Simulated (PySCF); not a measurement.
Intended: CH4, triplet, at the geometry of the source list (a higher spin typed on purpose: for a closed-shell molecule this is an excited state), CAMB3LYP/def2-SVPD in PySCF.

Here is a job for PySCF.
```python
from pyscf import gto, scf, dft

mol = gto.M(
    atom='''
C     0.00020000   -0.00010000    0.00020000
H    -0.72360000   -0.29990000   -0.74650000
H     0.09800000    1.07780000   -0.00650000
H    -0.33260000   -0.32640000    0.97690000
H     0.95800000   -0.45130000   -0.22410000
''',
    basis='def2-svpd',
    spin=2,
    verbose=3,
)

mf = dft.UKS(mol)
mf.xc = 'camb3lyp'
mf.omega = 0.6236
mf.kernel()
```

It wrote (shortened):

```
converged SCF energy = -40.0640409683259  <S^2> = 2.0057906  2S+1 = 3.0038579
```

**Question.** Diagnose this run.

**Answer.** Omega was given in inverse ångström, but PySCF reads inverse bohr. The run ends without an error, but with the wrong result: -40.06404 Eh against -40.06625 Eh for the correct input (1.38 kcal/mol). <S^2> gives no sign of it (2.006 against 2.004 for the correct input). Mend: drop the line or give bohr^-1.
```diff
 mf.xc = 'camb3lyp'
-mf.omega = 0.6236
 mf.kernel()
```
